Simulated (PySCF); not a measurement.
**[BPH4]− (SMILES [BH2-]P) at 6 levels**

We compute a comparison of 6 runs (UB3LYP/STO-6G, UPBE0/STO-6G, USVWN5/STO-6G, UMP2/STO-6G, UCISD/STO-6G, UCCSD(T)/STO-6G) of [BPH4]−. 

The results are computed with PySCF 2.14.0.

2 further runs of the same task are left out: 2 set aside as unsound or not needed.

**1. The system as given**

[BPH4]− has 6 atoms, charge -1, and is taken as a doublet. SMILES: `[BH2-]P`. The B1–H3 distance was set to 1.793 Å, away from the relaxed value. At this shape a bond of the SMILES string is far longer than usual.

Bond lengths: B1–P2 1.844 Å, B1–H4 1.190 Å, P2–H5 1.440 Å, P2–H6 1.441 Å. Angles: B1–P2–H5 104.9°, B1–P2–H6 105.2°, P2–B1–H4 117.6°, H5–P2–H6 84.4°. A long bond or contact: B1–H3 1.793 Å.

**2. A single-point energy at UB3LYP/STO-6G (run 1)**

Input file job.py:

```python
from pyscf import gto, dft

molecule = gto.M(
    atom='''
B    0.624952  -0.743402  -0.163798
P    1.161122   1.020478  -0.170078
H   -1.074820  -1.226640   0.137320
H    1.454142  -1.572302  -0.366678
H    0.144632   1.714718  -0.916838
H    0.523082   1.612588   0.978172
''',
    spin=1,
    charge=-1,
    max_memory=1860,
    basis='sto-6g',
    verbose=3,
)

calc0 = dft.UKS(molecule)
calc0.xc = 'b3lyp'
calc0.grids.level = 5
calc0.conv_tol = 1e-10
calc0.kernel()
if not calc0.converged:
    calc0 = calc0.newton().run(calc0.mo_coeff, calc0.mo_occ)

energy = calc0.e_tot
print('Final energy', energy)
```

Command:

```bash
$ OMP_NUM_THREADS=1 python job.py
```

Log:

```text
converged SCF energy = -367.076164874206  <S^2> = 0.76157468  2S+1 = 2.0115414
Final energy -367.07616487420614
```

Run time: 6.3 s. Hardware: 1 thread of Intel Xeon Platinum 8488C (Sapphire Rapids), shared host; peak memory 0.2 GiB.

**3. A single-point energy at UPBE0/STO-6G (run 2)**

Input file job.py:

```python
from pyscf import gto, dft

system = gto.M(
    atom='''
B      0.624952    -0.743402    -0.163798
P      1.161122     1.020478    -0.170078
H     -1.074820    -1.226640     0.137320
H      1.454142    -1.572302    -0.366678
H      0.144632     1.714718    -0.916838
H      0.523082     1.612588     0.978172
''',
    charge=-1,
    spin=1,
    max_memory=1860,
    basis='sto-6g',
    verbose=3,
)

mf = dft.UKS(system, xc='pbe0')
mf.grids.level = 5
mf.conv_tol = 1e-10
mf.kernel()
if not mf.converged:
    mf = mf.newton().run(mf.mo_coeff, mf.mo_occ)

etot = mf.e_tot
print(f'total energy: {etot:.8f} hartree')
```

Command:

```bash
$ OMP_NUM_THREADS=1 python job.py
```

Log:

```text
converged SCF energy = -366.88693323651  <S^2> = 0.76543745  2S+1 = 2.0153783
total energy: -366.88693324 hartree
```

Run time: 6.3 s. Hardware: 1 thread of Intel Xeon Platinum 8488C (Sapphire Rapids), shared host; peak memory 0.2 GiB.

Runs 3 to 4 aren't shown in full; the table further down has their settings and results.

**4. A single-point energy at UCISD/STO-6G (run 5)**

Input file calc.py:

```python
from pyscf import gto, scf, ci

system = gto.M(
    atom=[
    ('B', (0.624952, -0.743402, -0.163798)),
    ('P', (1.161122, 1.020478, -0.170078)),
    ('H', (-1.074820, -1.226640, 0.137320)),
    ('H', (1.454142, -1.572302, -0.366678)),
    ('H', (0.144632, 1.714718, -0.916838)),
    ('H', (0.523082, 1.612588, 0.978172)),
],
    max_memory=1860,
    verbose=3,
    charge=-1,
    spin=1,
    basis='sto-6g',
)

mf = scf.UHF(system)
mf.conv_tol = 1e-10
mf.kernel()
if not mf.converged:
    mf = mf.newton().run(mf.mo_coeff, mf.mo_occ)

cisd = ci.CISD(mf, frozen=6)
cisd.kernel()
energy = cisd.e_tot
print(f'total energy: {energy:.8f} hartree')
```

Command:

```bash
$ OMP_NUM_THREADS=1 python calc.py
```

Log:

```text
converged SCF energy = -366.180948026624  <S^2> = 0.90969802  2S+1 = 2.1537855
E(UCISD) = -366.2869037963883  E_corr = -0.1059557697638779
total energy: -366.28690380 hartree
```

Wall time 0.81 s (1 thread of Intel Xeon Platinum 8488C (Sapphire Rapids), shared host); peak memory 0.1 GiB.

**5. A single-point energy at UCCSD(T)/STO-6G (run 6)**

Input file input.py:

```python
from pyscf import gto, scf, cc

mol = gto.Mole()
mol.atom = '''
B    0.624952  -0.743402  -0.163798
P    1.161122   1.020478  -0.170078
H   -1.074820  -1.226640   0.137320
H    1.454142  -1.572302  -0.366678
H    0.144632   1.714718  -0.916838
H    0.523082   1.612588   0.978172
'''
mol.verbose = 3
mol.basis = 'sto-6g'
mol.charge = -1
mol.spin = 1
mol.max_memory = 1860
mol.build()

mf = scf.UHF(mol)
mf.conv_tol = 1e-10
mf.kernel()
if not mf.converged:
    mf = mf.newton().run(mf.mo_coeff, mf.mo_occ)

mycc = cc.CCSD(mf, frozen=6)
mycc.kernel()
e_t = mycc.ccsd_t()
energy = mycc.e_tot + e_t
print('Final energy', energy)
```

Command:

```bash
$ OMP_NUM_THREADS=1 python input.py
```

Log:

```text
converged SCF energy = -366.180948026624  <S^2> = 0.90969802  2S+1 = 2.1537855
E(UCCSD) = -366.2958398055255  E_corr = -0.1148917789009585
UCCSD(T) correction = -0.00106969257138743
Final energy -366.29690949809685
```

It took 0.87 s on 1 thread of Intel Xeon Platinum 8488C (Sapphire Rapids), shared host; peak memory 0.1 GiB.

**6. All runs side by side**

| run | level | integration grid | frozen core orbitals | energy (Eh) | HOMO energy (eV) | LUMO energy (eV) | ⟨S²⟩ | wall time |
| --- | --- | --- | --- | --- | --- | --- | --- | --- |
| 1 | UB3LYP/STO-6G | 5 | – | -367.076165 | 6.30 | 10.73 | 0.762 | 6.3 s |
| 2 | UPBE0/STO-6G | 5 | – | -366.886933 | 6.08 | 11.29 | 0.765 | 6.3 s |
| 3 | USVWN5/STO-6G | 5 | – | -365.406024 | 7.75 | 9.67 | 0.758 | 3.9 s |
| 4 | UMP2/STO-6G | – | 6 | -366.252475 | 2.25 | 16.63 | 0.910 | 0.87 s |
| 5 | UCISD/STO-6G | – | 6 | -366.286904 | 2.25 | 16.63 | 0.910 | 0.81 s |
| 6 | UCCSD(T)/STO-6G | – | 6 | -366.296909 | 2.25 | 16.63 | 0.910 | 0.87 s |

**7. What came out**

| quantity | value |
| --- | --- |
| run 6: total energy | -366.29691 Eh |
| run 6: HOMO energy (Hartree–Fock orbitals) (highest over α and β) | 2.25 eV |
| run 6: LUMO energy (Hartree–Fock orbitals) (lowest over α and β) | 16.63 eV |
| run 6: correlation energy (6 core orbitals frozen) | -116.0 mEh |
| run 6: (T) correction | -1.07 mEh |
| run 6: ⟨S²⟩ of the reference determinant | 0.910 |
| run 6: T1 diagnostic | 0.032 |

**Reading.** Totals of different functionals can't be ranked against each other. In runs 1, 2, 3, 4, 5, 6 the HOMO lies above zero, so the outermost electron may be held by the basis alone. In runs 1, 2, 3, 4, 5, 6 the basis is minimal, so the values are rough. Spin contamination of the reference: run 4 ⟨S²⟩ = 0.91, run 5 ⟨S²⟩ = 0.91, run 6 ⟨S²⟩ = 0.91. All runs together took 19 s, the longest 6.3 s.
